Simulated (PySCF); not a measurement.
CH$_{5}$Si (SMILES C[SiH2-]), charge -1, singlet, at the geometry of the source list (in this run its highest filled SCF level lies above zero, so its values depend strongly on the basis, on diffuse functions most of all); CASSCF(6,8)/cc-pVDZ (PySCF).

A correct input:

Here is a job for PySCF.
```python
from pyscf import gto, scf, mcscf
import numpy

mol = gto.M(
    atom='''
C     0.00000000    0.19874800   -0.78725300
Si    0.00000000    0.19874800    1.09291600
H     0.00000000   -0.82101400   -1.17915000
H    -0.88314000    0.70862900   -1.17915000
H     0.88314000    0.70862900   -1.17915000
H    -1.20484400   -0.49686900    1.61589500
H     1.20484400   -0.49686900    1.61589500
''',
    basis='cc-pvdz',
    charge=-1,
    verbose=3,
)

mf = scf.RHF(mol)
mf.kernel()
mc = mcscf.CASSCF(mf, 8, 6)
mc.fix_spin_(ss=0.0)
mc.kernel()
occ = numpy.linalg.eigvalsh(mc.fcisolver.make_rdm1(mc.ci, mc.ncas, mc.nelecas))[::-1]
ss = mc.fcisolver.spin_square(mc.ci, mc.ncas, mc.nelecas)[0]
print('natural occupations', occ.round(4), ' <S^2>', round(ss, 4))
```

It converges to -329.69136 Eh.

Edit:
```diff
 mf.kernel()
-mc = mcscf.CASSCF(mf, 8, 6)
+mc = mcscf.CASSCF(mf, 58, 6)
 mc.fix_spin_(ss=0.0)
```

Task: What does the program do after this edit?

Result: The active space reaches past the basis. The run stops with an error: `AssertionError`.

Edit:
```diff
 mf.kernel()
-mc = mcscf.CASSCF(mf, 8, 6)
+mc = mcscf.CASSCF(mf, 6, 8)
 mc.fix_spin_(ss=0.0)
```

Task: What does the program do after this edit?

Result: The numbers of orbitals and electrons are swapped; PySCF takes orbitals first. The run doesn't converge: `natural occupations [1.9998 1.9988 1.9942 1.9651 0.0263 0.0157]  <S^2> 0.0`.
